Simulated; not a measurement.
Results of G0W0@HSE06 (hard PAW, contour deformation) for 1T (CdI2-type) SnSe2.

The same calculation (at the measured cell, 25.743 Å³/atom) with different numerical settings; throughout: k mesh 3×3×2:

| run | response cutoff (eV) | empty bands | quasiparticle gap on the mesh (eV) | quasiparticle gap at Γ (eV) | rough time |
|---|---|---|---|---|---|
| 1 | 100 | 322 | 1.931 | 2.007 | 10 core-min |
| 2 | 150 | 592 | 1.975 | 2.014 | 30 core-min |
| 3 | 200 | 911 | 1.988 | 2.010 | 60 core-min |
| 4 | 250 | 1273 | 1.995 | 2.007 | 90 core-min |
| 5 | 300 | 1674 | 2.001 | 2.006 | 3 core-h |

In the column quasiparticle gap on the mesh (eV) the first row differs from the last by -0.070 and the next to last by -0.006.

The last row is no converged limit: other settings stay fixed. Above all, the 3×3×2 mesh leaves out the L point, where the conduction band of SnSe2 has its minimum. The gap on the mesh is therefore well above the true indirect gap, and the table shows only how it moves with the response cutoff and the empty bands.

Spin–orbit coupling is not included.

Note: filled d or f shells below the valence bands can shift G0W0 gaps through exchange with them, which wasn't tested here. Note: GW on a hybrid start was not checked against another program.
